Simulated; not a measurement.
A nudged elastic band was laid between two geometries of C2H4ClN (8 atoms, charge 0, multiplicity 1).

These are results of RKS PBE-D4/def2-SVP, not measurements.

```json
{"movable images": "9", "climbing image": "yes", "spring": "5.0 eV/Å²", "optimiser": "fire", "start path": "through a guess of the saddle point", "force threshold": "0.05 eV/Å", "iteration limit": "60", "end points": "relaxed", "largest step": "0.5 Å"}
```

Image 0:

```xyz
8
Properties=species:S:1:pos:R:3
N -0.672 1.539 -0.221
C 0.075 0.704 0.385
C 0.322 -0.757 0.070
Cl -0.590 -1.334 -1.363
H -1.127 1.054 -1.022
H 0.646 1.052 1.277
H 0.035 -1.388 0.937
H 1.403 -0.928 -0.119
```

Image 10:

```xyz
8
Properties=species:S:1:pos:R:3
N -0.759 1.539 0.211
C 0.216 0.742 -0.007
C 0.190 -0.766 0.035
Cl 0.897 -1.457 -1.477
H -1.625 0.998 0.405
H 1.211 1.181 -0.244
H -0.844 -1.151 0.142
H 0.806 -1.143 0.878
```

(1) What changes between the two ends?

(2) Give the energies along the band, and the barrier.

(3) What is the geometry of the highest image?

Answers

(1) No bond is made or broken. The dihedral N1–C2–C3–Cl4 goes from 0 to 129°.

(2) It converged. The highest image is number 6 of 0 to 10, 0.192 eV above the first end and 0.077 eV above the last; the last end lies 0.115 eV above the first. Another band between the same ends (9 images) ends at a top of the same energy, where a vibrational analysis finds 1 clearly imaginary mode.

```
image  path coordinate (Å)  energy (eV)  dihedral N1–C2–C3–Cl4 (°)
    0                 0.00        0.000                          0
    1                 0.32        0.014                         12
    2                 0.65        0.053                         25
    3                 0.98        0.105                         37
    4                 1.31        0.154                         49
    5                 1.64        0.185                         61
    6                 1.98        0.192                         73
    7                 2.34        0.175                         87
    8                 2.71        0.148                        101
    9                 3.07        0.124                        115
   10                 3.44        0.115                        129
```

(3) 
```xyz
8
Properties=species:S:1:pos:R:3
N -0.797 1.495 0.005
C 0.217 0.745 0.204
C 0.274 -0.765 0.082
Cl 0.245 -1.278 -1.653
H -1.615 0.920 -0.279
H 1.173 1.237 0.491
H -0.603 -1.236 0.568
H 1.199 -1.175 0.528
```

Time of the run: 10 min on 1 thread of Intel(R) Xeon(R) Processor @ 2.70GHz, on a shared host, peak memory 0.12 GiB.
